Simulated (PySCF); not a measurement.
Metal–ligand bonds in Cd(F)1–Y. All species are isolated molecules in the gas phase. One relaxed conformer stands for each flexible species; it need not be the lowest. Multiplicities are imposed; where one is given, others were not computed. In the def2 sets, heavy atoms carry core potentials. Quantity: electronic energy of homolysis of the metal–ligand bond (relaxed doublet parts, no counterpoise, zero-point or spin–orbit term). Level 1: PBE-D3(BJ)/def2-TZVP // BP86-D3(BJ)/def2-SVP (PySCF). Level 2: TPSSh-D3(BJ)/def2-TZVP // BP86-D3(BJ)/def2-SVP (PySCF).

```json
[
 {"case": "N(CH3)2: [Cd(F)(N(CH3)2)]", "level 1 (kcal/mol)": "50.2", "level 2 (kcal/mol)": "48.4"},
 {"case": "CH3: [Cd(F)(CH3)]", "level 1 (kcal/mol)": "67.4", "level 2 (kcal/mol)": "63.8"},
 {"case": "NH2: [Cd(F)(NH2)]", "level 1 (kcal/mol)": "69.4", "level 2 (kcal/mol)": "65.3"},
 {"case": "OH: [Cd(F)(OH)]", "level 1 (kcal/mol)": "81.4", "level 2 (kcal/mol)": "withheld"},
 {"case": "Cl: [Cd(F)(Cl)]", "level 1 (kcal/mol)": "89.3", "level 2 (kcal/mol)": "89.0"},
 {"case": "F: [Cd(F)2]", "level 1 (kcal/mol)": "104.2", "level 2 (kcal/mol)": "99.5"}
]
```

Fit level 2 = a + b·x to the 5 complete rows by least squares, with x = level 1 in kcal/mol. Give a, b and the rms residual, and predict the withheld value.

Means of the 5 rows: x̄ = 76.1, ȳ = 73.2 kcal/mol. Σ(x − x̄)² = 1755.2 and Σ(x − x̄)(y − ȳ) = 1724.6, so b = 0.983 and a = ȳ − b·x̄ = -1.61 kcal/mol. The rms residual is 1.59 kcal/mol. At x = 81.4 the line gives 78.4 kcal/mol. The run for OH: [Cd(F)(OH)] gave 76.8 kcal/mol, so the line is off by 1.6 kcal/mol, within twice the rms residual.

Codes: PySCF.
